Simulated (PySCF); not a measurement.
Identify the unknown among the candidates.

All candidates are C3H6O2.

| technique | computed result |
| --- | --- |
| Dipole | 1.54 D [PBE0/def2-SVPD] |
| 13C NMR | chemical shifts (computed TMS as zero) by class: 99.9 (1 C), 67.1 (2 C) ppm [GIAO PBE0/pcSseg-1] |
| Triplet | lowest triplet excitation (Tamm–Dancoff): 6.97 eV [TDA PBE0/def2-SVPD] |
| UV, strongest line | among the 8 lowest singlet transitions: S5 at 8.16 eV (152 nm, f = 0.050) [TDDFT PBE0/def2-SVPD] |
| UV, first state | lowest singlet excitation: 7.17 eV (173 nm, f = 0.027) [TDDFT PBE0/def2-SVPD] |
| 1H NMR | chemical shifts (computed TMS as zero) by class: 5.10 (2 H), 3.97 (4 H) ppm [GIAO PBE0/pcSseg-1] |
| Rotational structure | rotational constants A, B, C: 7.956, 7.570, 4.314 GHz [GFN2-xTB] |

Gas-phase values; electronic properties from PySCF, density fitting. Levels stand in brackets. One conformer (not necessarily the lowest) at the GFN2-xTB geometry, without solvent, vibrations or thermal averaging. NMR classes are plain means over equivalent atoms (diastereotopic ones count apart unless rotation or inversion swaps them), as if these changed places fast.

Problem. Which candidate is it?
A. `COC(C)=O`
B. `COCC=O`
C. `C1COCO1`
D. `OC1COC1`

Solution. C. It is `C1COCO1`. Numbering: `[CH2:1]1[CH2:2][O:3][CH2:4][O:5]1`. Its formula, C3H6O2, gives 1 degree of unsaturation: 1 ring and 0 π bonds in the structure found. 3 carbons fall into 2 classes; from least to most shielded: sp3 carbon bearing two oxygens [C4] (99.9 ppm), ring sp3 carbon bound to oxygen [C1/C2] (67.1 ppm, 2 C). Hydrogen classes from least to most shielded: 2 H on an sp3 carbon bearing two oxygens, C4 (5.10 ppm, a mean of values up to 0.7 ppm apart in this geometry), 4 H on 2 like atoms (sp3 carbon bound to oxygen), C1/C2 (3.97 ppm). The optimised geometry has point group Cs and is an asymmetric top.

The others, at the same levels:
- `COCC=O` fails: it has 3 carbon classes against 2; its computed 13C shifts are 214.7 (1 C), 81.6 (1 C), 61.6 (1 C) ppm, 1H shifts are 10.30 (1 H), 3.90 (2 H), 3.60 (3 H) ppm and lowest singlet excitation is 4.10 eV (303 nm, f = 0.000) (against 7.17 eV).
- `OC1COC1` fails: its computed 13C shifts are 86.1 (2 C), 71.6 (1 C) ppm, 1H shifts are 5.09 (2 H), 4.76 (1 H), 4.53 (2 H), 0.93 (1 H) ppm and lowest singlet excitation is 6.87 eV (181 nm, f = 0.026) (against 7.17 eV).
- `COC(C)=O` fails: it has 3 carbon classes against 2; its computed 13C shifts are 176.8 (1 C), 53.5 (1 C), 22.7 (1 C) ppm, 1H shifts are 3.83 (3 H), 2.06 (3 H) ppm and rotational constant A is 10.300 GHz (against 7.956 GHz).

Each candidate is one conformer, not necessarily the lowest. Dipoles, sizes and rotational constants follow the conformer. The torsions of the flexible species, by atom-mapped SMILES:
- `[CH3:1][O:2][CH2:3][CH:4]=[O:5]`: C1–O2–C3–C4 -75°, O2–C3–C4–O5 163°
- `[OH:1][CH:2]1[CH2:3][O:4][CH2:5]1`: H–O1–C2–C3 49°
- `[CH3:1][O:2][C:3]([CH3:4])=[O:5]`: C1–O2–C3–C4 179°

Cost: 8 timed runs behind this (inputs of 11 atoms) took 6.2 to 18 s of wall time each (median 13 s), on one thread of Intel Xeon Platinum 8259CL (where recorded). Among them: PBE0/pcSseg-1 NMR shielding (4 runs), 6.2 to 18 s each; TDDFT PBE0/def2-SVPD (3 runs), 13 to 16 s each. The times give a sense of scale, and aren't a controlled comparison. Some hosts were shared, so the times are rough.
